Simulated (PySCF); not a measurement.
Identify the compound

Molecular formula: C$_{5}$H$_{8}$O. Simulated spectra:

1H NMR (300 MHz, computed): δ 9.87 (s, 1H), 3.15 (m, 1H), 2.43 (m, 2H), 2.08 (m, 1H), 1.92 (m, 2H), 1.75 (m, 1H).

13C{1H} NMR (computed): δ 213.8 (CH), 49.1 (CH), 21.3 (CH2), 17.6 (CH2).

- geometry from PBE0-D3(BJ)/def2-SVP
- J couplings at B3LYP/pcJ-1 (without the spin–dipole term)
- shielding tensors at CAM-B3LYP/pcSseg-2 (GIAO)
- run in PySCF
- non-relativistic, no solvent model, a single conformation, equivalent nuclei averaged

Chemical shifts δ = σref − σ; 1H, 13C vs TMS, all at this level.

What is the structure?

Results:


The formula gives 2 degrees of unsaturation (1 ring in the answer). 4 carbon signals for 5 carbons: some carbons are equivalent by symmetry or fast rotation. Carbon types of the structure: 2 × CH, 3 × CH2, which accounts for all hydrogens. δC 213.8: aldehyde carbonyl carbon; low-lying n→π* states of the double bond to the heteroatom give a large paramagnetic term (-276 ppm). δC 49.1: sp3 CH α to a carbonyl; α to the electron-withdrawing carbonyl group. δC 21.3, 17.6: sp3 CH2 in a ring; a saturated carbon with 2 carbon neighbours and no heteroatom attached. δH 9.87: hydrogen on an aldehyde carbonyl carbon; deshielded by the polar, anisotropic C=O bond. δH 3.15: hydrogen on an sp3 CH α to a carbonyl; α to C=O. δH 2.43, 2.08, 1.92, 1.75: hydrogen on an sp3 CH2 in a ring.

Structure: cyclobutanecarbaldehyde (SMILES O=CC1CCC1).

The shifts were computed for this structure.

Splittings below 1 Hz are ignored in the labels, and close J values are merged. Couplings among chemically equivalent protons are left out too, so labels in AA′BB′ or AA′XX′ sets are apparent multiplicities. Unscaled 3J(H,H) at this level run about 10 % above measured values. Shifts are as computed, not scaled to solution data. Of 1211 compounds with measured shifts, 218 miss one by over three times the rms of a fit or turn the order of signals round; such compounds aren't used in these exercises. Couplings across =CH–CH2 type bonds come from one rotamer and its mirror image, and can be 1–2 Hz further off. Vicinal couplings across rotatable single bonds and in flexible rings belong to the one computed conformer; a conformer average would change them.

Wall time of the runs with 14 atoms in the input: B3LYP/pcJ-1 indirect spin-spin coupling, 38 s; CAM-B3LYP/pcSseg-2 NMR shielding, 70 s. They ran on one thread (processor not recorded). This isn't a like-for-like benchmark.
